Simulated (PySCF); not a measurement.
# One shape, several levels: doublet [SiH2]−

We compute a comparison of 6 runs (U-r2SCAN/aug-cc-pVTZ, U-wB97M-V/aug-cc-pVTZ, UCAM-B3LYP/aug-cc-pVTZ, UM06-2X/aug-cc-pVTZ, UPBE0/aug-cc-pVTZ, UTPSS/aug-cc-pVTZ) of doublet [SiH2]−. 

The results are computed with PySCF 2.14.0.

2 further runs of the same task are left out: 2 set aside as unsound or not needed.

### 1 Starting point

[SiH2]−: 3 atoms, total charge -1, spin state doublet. As SMILES of the parent species, `[SiH2]`. The coordinates come from a PBE0-D4/def2-TZVP relaxation. That shape belongs to the parent species and isn't relaxed for this state.

Bond lengths: Si1–H2 1.525 Å, Si1–H3 1.525 Å. Angles: H2–Si1–H3 91.2°.

### 2 The energy at U-r2SCAN/aug-cc-pVTZ (run 1)

job.py reads:

```python
from pyscf import gto, dft

mol = gto.Mole()
mol.atom = [
    ('Si', (-0.491200, 0.468600, -0.213600)),
    ('H', (0.840300, 0.578600, 0.522500)),
    ('H', (-0.349100, -1.047200, -0.308900)),
]
mol.basis = 'aug-cc-pvtz'
mol.charge = -1
mol.verbose = 3
mol.spin = 1
mol.max_memory = 1860
mol.build()

mf = dft.UKS(mol, xc='r2scan')
mf.conv_tol = 1e-10
mf.grids.level = 5
mf.kernel()
if not mf.converged:
    mf = mf.newton().run(mf.mo_coeff, mf.mo_occ)

etot = mf.e_tot
print('E(%s) = %.9f' % ('R2SCAN', etot))
```

Launch:

```
$ OMP_NUM_THREADS=1 python job.py
```

Standard output:

```text
WARN: HOMO -0.146747456295333 >= LUMO -0.146747456295332

converged SCF energy = -290.63244773245  <S^2> = 0.76191287  2S+1 = 2.0118776
E(R2SCAN) = -290.632447732
```

Run time: 28 s. Hardware: 1 thread of Arm Neoverse V1, shared host; peak memory 0.51 GiB.

### 3 A single-point energy at U-wB97M-V/aug-cc-pVTZ (run 2)

input.py reads:

```python
from pyscf import gto, dft

system = gto.M(
    atom='''
Si    -0.928233     0.885526    -0.403646
H      1.587937     1.093396     0.987382
H     -0.659703    -1.978921    -0.583736
''',
    max_memory=1860,
    basis='aug-cc-pvtz',
    spin=1,
    verbose=3,
    charge=-1,
    unit='bohr',
)

mf = dft.UKS(system, xc='wb97m-v')
mf.conv_tol = 1e-10
mf.nlcgrids.level = 1
mf.grids.level = 5
mf.kernel()
if not mf.converged:
    mf = mf.newton().run(mf.mo_coeff, mf.mo_occ)

e_final = mf.e_tot
print(f'total energy: {e_final:.8f} hartree')
```

Launch:

```
$ OMP_NUM_THREADS=1 python input.py
```

Standard output:

```text
WARN: HOMO -0.104824218323934 >= LUMO -0.104824218323935

converged SCF energy = -290.627727613452  <S^2> = 0.75302048  2S+1 = 2.0030182
total energy: -290.62772761 hartree
```

It took 41 s on 1 thread of Arm Neoverse V1, shared host; peak memory 0.51 GiB.

### 4 The energy at UCAM-B3LYP/aug-cc-pVTZ (run 3)

calc.py reads:

```python
from pyscf import gto, dft

mol = gto.Mole()
mol.atom = '''
Si  -0.491200   0.468600  -0.213600
H    0.840300   0.578600   0.522500
H   -0.349100  -1.047200  -0.308900
'''
mol.max_memory = 1860
mol.verbose = 3
mol.spin = 1
mol.charge = -1
mol.basis = 'aug-cc-pvtz'
mol.build()

mf = dft.UKS(mol, xc='cam-b3lyp')
mf.grids.level = 5
mf.conv_tol = 1e-10
mf.kernel()
if not mf.converged:
    mf = mf.newton().run(mf.mo_coeff, mf.mo_occ)

e_tot = mf.e_tot
print('Final energy', e_tot)
```

Launch:

```
$ OMP_NUM_THREADS=1 python calc.py
```

Standard output:

```text
converged SCF energy = -290.663761422109  <S^2> = 0.7566039  2S+1 = 2.006593
Final energy -290.66376142210873
```

Wall time 18 s (1 thread of Arm Neoverse V1, shared host); peak memory 0.46 GiB.

Runs 4 to 5 aren't shown in full; the table further down has their settings and results.

### 5 The energy at UTPSS/aug-cc-pVTZ (run 6)

input.xyz reads:

```xyz
3
H2Si
Si    -0.491200     0.468600    -0.213600
H      0.840300     0.578600     0.522500
H     -0.349100    -1.047200    -0.308900
```

job.py reads:

```python
from pyscf import gto, dft

mol = gto.M(
    atom='input.xyz',
    spin=1,
    verbose=3,
    basis='aug-cc-pvtz',
    max_memory=1860,
    charge=-1,
)

myscf = dft.UKS(mol, xc='tpss')
myscf.grids.level = 5
myscf.conv_tol = 1e-10
myscf.kernel()
if not myscf.converged:
    myscf = myscf.newton().run(myscf.mo_coeff, myscf.mo_occ)

e_tot = myscf.e_tot
print('E = %.10f Eh' % e_tot)
```

Launch:

```
$ OMP_NUM_THREADS=1 python job.py
```

Standard output:

```text
WARN: HOMO -0.146730509897226 >= LUMO -0.146730509897227

converged SCF energy = -290.687242953109  <S^2> = 0.75812766  2S+1 = 2.0081112
E = -290.6872429531 Eh
```

It took 26 s on 1 thread of Arm Neoverse V1, shared host; peak memory 0.51 GiB.

### 6 Overview of the runs

| run | level | nlc grid | energy (Eh) | HOMO energy (eV) | LUMO energy (eV) | ⟨S²⟩ | wall time |
| --- | --- | --- | --- | --- | --- | --- | --- |
| 1 | U-r2SCAN/aug-cc-pVTZ | – | -290.632448 | 1.20 | 3.13 | 0.762 | 28 s |
| 2 | U-wB97M-V/aug-cc-pVTZ | 1 | -290.627728 | -0.83 | 3.53 | 0.753 | 41 s |
| 3 | UCAM-B3LYP/aug-cc-pVTZ | – | -290.663761 | -0.26 | 3.52 | 0.757 | 18 s |
| 4 | UM06-2X/aug-cc-pVTZ | – | -290.631866 | 0.17 | 2.76 | 0.755 | 29 s |
| 5 | UPBE0/aug-cc-pVTZ | – | -290.535079 | 0.68 | 3.17 | 0.758 | 12 s |
| 6 | UTPSS/aug-cc-pVTZ | – | -290.687243 | 1.43 | 2.72 | 0.758 | 26 s |

### 7 Summary of results

```
                                 quantity          value
                      run 6: total energy  -290.68724 Eh
run 6: HOMO energy (highest over α and β)        1.43 eV
 run 6: LUMO energy (lowest over α and β)        2.72 eV
                              run 6: ⟨S²⟩          0.758
```

**Reading.** Totals of different functionals can't be ranked against each other. In runs 1, 4, 5, 6 the HOMO lies above zero, so the outermost electron may be held by the basis alone. All runs together took 2.6 min, the longest 41 s.
